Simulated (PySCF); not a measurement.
Trifluoroethylene, C2HF3.
SMILES: `FC=C(F)F`

Theory: PBE0-D3(BJ)/def2-SVP geometry optimisation, gas phase (PySCF).

Take the most abundant isotopes and a rigid rotor. 

Question: Give the principal moments of inertia and the rotational constants in MHz.

Answer: Ia = 47.20, Ib = 130.62, Ic = 177.82 u·Å²; 505379 MHz·u·Å²/I gives A = 10708, B = 3869, C = 2842 MHz.

Question: Classify the top.

Answer: An asymmetric top. Ray's parameter κ = (2B − A − C)/(A − C) = -0.739; −1 is the prolate and +1 the oblate limit.

Question: What does the inertial defect say?

Answer: Planar: Δ = Ic − Ia − Ib = 0.00 u·Å². For a rigid frame Δ = −2 Σ m c², so it vanishes when all atoms lie in the ab plane; here none is more than 0.01 Å from it.

Question: List the rotational levels J(Ka,Kc) to J = 4 (cm⁻¹).

Answer: Above 0(0,0):
J = 1: 1(0,1) 0.2239, 1(1,1) 0.4520, 1(1,0) 0.4862
J = 2: 2(0,2) 0.6680, 2(1,2) 0.8655, 2(1,1) 0.9682, 2(2,1) 1.6526, 2(2,0) 1.6562
J = 3: 3(0,3) 1.3256, 3(1,3) 1.4835, 3(1,2) 1.6888, 3(2,2) 2.3242, 3(2,1) 2.3418, 3(3,1) 3.5526, 3(3,0) 3.5528
J = 4: 4(0,4) 2.1874, 4(1,4) 2.3040, 4(1,3) 2.6449, 4(2,3) 3.2169, 4(2,2) 3.2681, 4(3,2) 4.4545, 4(3,1) 4.4562, 4(4,1) 6.1655, 4(4,0) 6.1655

Question: Predict some low-J microwave lines.

Answer: The dipole components are |μa| = 0.14 D, |μb| = 1.17 D, |μc| = 0.00 D; the mirror of this Cs structure is the ab plane, so μc vanishes by symmetry and there are no c-type lines. The squared components, which scale the intensities, stand as 0.01 : 1.00 (a : b). Some lines, for components of 0.1 D or more:

```json
{"type": "a", "branch": "Q", "J(Ka,Kc)": "3(2,1) ← 3(2,2)", "MHz": "528", "lower level (cm⁻¹)": "2.324"}
{"type": "a", "branch": "Q", "J(Ka,Kc)": "1(1,0) ← 1(1,1)", "MHz": "1027", "lower level (cm⁻¹)": "0.452"}
{"type": "b", "branch": "R", "J(Ka,Kc)": "3(1,2) ← 2(2,1)", "MHz": "1086", "lower level (cm⁻¹)": "1.653"}
{"type": "a", "branch": "Q", "J(Ka,Kc)": "2(1,1) ← 2(1,2)", "MHz": "3081", "lower level (cm⁻¹)": "0.865"}
{"type": "a", "branch": "Q", "J(Ka,Kc)": "3(1,2) ← 3(1,3)", "MHz": "6155", "lower level (cm⁻¹)": "1.484"}
{"type": "a", "branch": "R", "J(Ka,Kc)": "1(0,1) ← 0(0,0)", "MHz": "6711", "lower level (cm⁻¹)": "0.000"}
{"type": "a", "branch": "R", "J(Ka,Kc)": "2(1,2) ← 1(1,1)", "MHz": "12396", "lower level (cm⁻¹)": "0.452"}
{"type": "a", "branch": "R", "J(Ka,Kc)": "2(0,2) ← 1(0,1)", "MHz": "13315", "lower level (cm⁻¹)": "0.224"}
{"type": "b", "branch": "R", "J(Ka,Kc)": "3(0,3) ← 2(1,2)", "MHz": "13793", "lower level (cm⁻¹)": "0.865"}
{"type": "a", "branch": "R", "J(Ka,Kc)": "2(1,1) ← 1(1,0)", "MHz": "14449", "lower level (cm⁻¹)": "0.486"}
{"type": "a", "branch": "R", "J(Ka,Kc)": "3(1,3) ← 2(1,2)", "MHz": "18529", "lower level (cm⁻¹)": "0.865"}
{"type": "a", "branch": "R", "J(Ka,Kc)": "3(0,3) ← 2(0,2)", "MHz": "19712", "lower level (cm⁻¹)": "0.668"}
{"type": "a", "branch": "R", "J(Ka,Kc)": "3(1,2) ← 2(1,1)", "MHz": "21603", "lower level (cm⁻¹)": "0.968"}
{"type": "b", "branch": "Q", "J(Ka,Kc)": "2(2,1) ← 2(1,2)", "MHz": "23598", "lower level (cm⁻¹)": "0.865"}
{"type": "b", "branch": "Q", "J(Ka,Kc)": "3(2,2) ← 3(1,3)", "MHz": "25202", "lower level (cm⁻¹)": "1.484"}
{"type": "b", "branch": "R", "J(Ka,Kc)": "2(2,0) ← 1(1,1)", "MHz": "36101", "lower level (cm⁻¹)": "0.452"}
{"type": "b", "branch": "Q", "J(Ka,Kc)": "3(3,0) ← 3(2,1)", "MHz": "36305", "lower level (cm⁻¹)": "2.342"}
{"type": "b", "branch": "Q", "J(Ka,Kc)": "3(3,1) ← 3(2,2)", "MHz": "36826", "lower level (cm⁻¹)": "2.324"}
{"type": "b", "branch": "R", "J(Ka,Kc)": "3(2,2) ← 2(1,1)", "MHz": "40651", "lower level (cm⁻¹)": "0.968"}
{"type": "b", "branch": "R", "J(Ka,Kc)": "3(2,1) ← 2(1,2)", "MHz": "44260", "lower level (cm⁻¹)": "0.865"}
{"type": "b", "branch": "R", "J(Ka,Kc)": "3(3,1) ← 2(2,0)", "MHz": "56853", "lower level (cm⁻¹)": "1.656"}
```

Question: Estimate the classical rotational partition function at 25 K, 50 K and 200 K.

Answer: Point group Cs, symmetry number σ = 1; q = (√π/σ)·√((kT/h)³/(ABC)), k/h = 20836.6 MHz/K: 1940 at 25 K, 5490 at 50 K, 43900 at 200 K.

No PBE0-D3(BJ)/def2-SVP frequencies stand behind this structure, so it isn't proved a minimum. These are rigid-rotor constants of the computed structure; measured ground-state constants (B0) also hold zero-point vibration.

Timing: the PBE0-D3(BJ)/def2-SVP geometry optimisation behind this (6 atoms in its input) took 19 s (wall time) on one thread (processor not recorded).
